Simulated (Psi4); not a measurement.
# OF2 (oxygen difluoride): BP86/6-31G(d) (spherical functions, sweep point 6)

What is the vertical electron affinity of OF2 (oxygen difluoride) at BP86/6-31G* (spherical functions, sweep point 6)? 

The results are computed with Psi4 1.11.

4 further runs of the same task are left out: 4 set aside as unsound or not needed.

### 1 The structure to begin with

OF2: 3 atoms, total charge 0, spin state singlet. SMILES: `FOF`. The coordinates come from a PBE0-D4/def2-TZVP relaxation.

Bond lengths: F1–O2 1.381 Å, O2–F3 1.381 Å. Angles: F1–O2–F3 103.9°.

### 2 The energy at BP86/6-31G(d) (spherical functions, sweep point 6)

The input, job.inp:

```
memory 1600 MB

molecule geom {
  F      1.80145702    -0.64243129     0.92269657
  O      0.00098266     1.06563546     0.11723861
  F     -1.80243967    -0.42322306    -1.03993518
  units bohr
  symmetry c1
}

set globals {
  puream true
  scf_type pk
  dft_radial_points 99
  dft_spherical_points 590
}

energy('bp86/6-31G*')
```

Started as:

```console
$ psi4 job.inp job.out -n 1
```

job.out (excerpt; [...] marks lines left out):

```text
[...]
  Running in c1 symmetry.
[...]
  Nuclear repulsion =   74.899326465637344
[...]
  Multiplicity = 1
[...]
  Nalpha       = 13
  Nbeta        = 13
[...]
    Number of basis functions: 42
[...]
   @RKS iter   1:  -274.63913552796112   -2.43361e-01   6.12840e-03 ADIIS/DIIS
[...]
   @RKS iter   7:  -274.66099225000983   -2.72539e-08   7.88775e-07 DIIS
[...]
    Orbital Energies [Eh]
    ---------------------
    Doubly Occupied:
       1A    -24.361884     2A    -24.361867     3A    -18.986771
       4A     -1.241498     5A     -1.123752     6A     -0.842882
       7A     -0.565164     8A     -0.508649     9A     -0.469087
      10A     -0.375803    11A     -0.375240    12A     -0.363933
      13A     -0.252692
[...]
  @RKS Final Energy:  -274.66099225000983
   => Energetics <=
    Nuclear Repulsion Energy =             74.8993264656373441
    One-Electron Energy =                -530.4657523754524391
    Two-Electron Energy =                 210.2499475906058422
    DFT Exchange-Correlation Energy =     -29.3445139308005345
    Empirical Dispersion Energy =           0.0000000000000000
    VV10 Nonlocal Energy =                  0.0000000000000000
    Total Energy =                       -274.6609922500098264
[...]
 Multipole Moments:
 ------------------------------------------------------------------------------------
     Multipole            Electronic (a.u.)      Nuclear  (a.u.)        Total (a.u.)
 ------------------------------------------------------------------------------------
 L = 1.  Multiply by 2.5417464519 to convert [e a0] to [Debye]
 Dipole X            :         -0.0230757            0.0256463            0.0025706
 Dipole Y            :         -0.4295250            0.4778271            0.0483021
 Dipole Z            :         -0.0000000            0.0000000           -0.0000000
 Magnitude           :                                                    0.0483705
[...]
```

Wall time 4.5 s (1 thread of Intel Xeon at 2.70GHz, shared host); peak memory 0.4 GiB.

### 3 The doublet anion, same level

The input, calc.inp:

```
memory 1.6 GB

molecule {
  -1 2
  F      1.80145702    -0.64243129     0.92269657
  O      0.00098266     1.06563546     0.11723861
  F     -1.80243967    -0.42322306    -1.03993518
  units au
  symmetry c1
}

set globals {
  basis 6-31G*
  reference uks
  puream true
  scf_type pk
  dft_radial_points 99
  dft_spherical_points 590
  maxiter 100
}

energy('bp86')
```

Started as:

```console
$ psi4 -n 1 calc.inp calc.out
```

calc.out:

```text
[...]
  Running in c1 symmetry.
[...]
  Nuclear repulsion =   74.899326465637344
[...]
  Multiplicity = 2
[...]
  Nalpha       = 14
  Nbeta        = 13
[...]
    Number of basis functions: 42
[...]
   @UKS iter   1:  -274.46680554095633   -7.10311e-02   1.29311e-02 ADIIS/DIIS
[...]
   @UKS iter   9:  -274.56861709623763   -1.80762e-09   3.00959e-07 DIIS
[...]
   @S^2 Observed:                7.514424258E-01
[...]
    Orbital Energies [Eh]
    ---------------------
    Alpha Occupied:
       1A    -23.928279     2A    -23.928259     3A    -18.496549
       4A     -0.824602     5A     -0.721957     6A     -0.443443
       7A     -0.164542     8A     -0.116531     9A     -0.075356
      10A      0.009641    11A      0.011464    12A      0.025275
      13A      0.149170    14A      0.296946
    Alpha Virtual:
      15A      0.327396    16A      1.075396    17A      1.090626
      18A      1.149024    19A      1.289629    20A      1.348893
      21A      1.442463    22A      1.453784    23A      1.474980
      24A      1.491960    25A      1.573061    26A      1.733649
[...]
  @UKS Final Energy:  -274.56861709623763
   => Energetics <=
    Nuclear Repulsion Energy =             74.8993264656373441
    One-Electron Energy =                -541.0480084790848423
    Two-Electron Energy =                 221.4837616462230585
    DFT Exchange-Correlation Energy =     -29.9036967290131805
    Empirical Dispersion Energy =           0.0000000000000000
    VV10 Nonlocal Energy =                  0.0000000000000000
    Total Energy =                       -274.5686170962376309
[...]
 Multipole Moments:
 ------------------------------------------------------------------------------------
     Multipole            Electronic (a.u.)      Nuclear  (a.u.)        Total (a.u.)
 ------------------------------------------------------------------------------------
 L = 1.  Multiply by 2.5417464519 to convert [e a0] to [Debye]
 Dipole X            :         -0.0302957            0.0256463           -0.0046495
 Dipole Y            :         -0.5656352            0.4778271           -0.0878081
 Dipole Z            :         -0.0000000            0.0000000           -0.0000000
 Magnitude           :                                                    0.0879311
[...]
```

Wall time 5.7 s (1 thread of Intel Xeon at 2.70GHz, shared host); peak memory 0.4 GiB.

### 4 Outcome

At BP86/6-31G* (spherical functions, sweep point 6):

| quantity | value |
| --- | --- |
| singlet OF2: total energy | -274.66099 Eh |
| singlet OF2: dipole moment | 0.12 D |
| singlet OF2: HOMO energy | -6.88 eV |
| singlet OF2: LUMO energy | -3.02 eV |
| singlet OF2: HOMO–LUMO gap | 3.86 eV |
| doublet anion: total energy | -274.56862 Eh |
| doublet anion: HOMO energy (highest over α and β) | 8.08 eV |
| doublet anion: LUMO energy (lowest over α and β) | 8.91 eV |
| doublet anion: ⟨S²⟩ | 0.751 |
| vertical electron affinity (to the doublet anion) | -2.514 eV |

In words: The anion lies 2.51 eV (58 kcal/mol) above the neutral: the electron isn't bound at this level, and such a value depends on the basis. Without diffuse functions anions come out too high. The HOMO (doublet anion) lies at positive energy, 8.08 eV, as semi-local functionals often give for anions; only total energies tell whether the electron is bound.
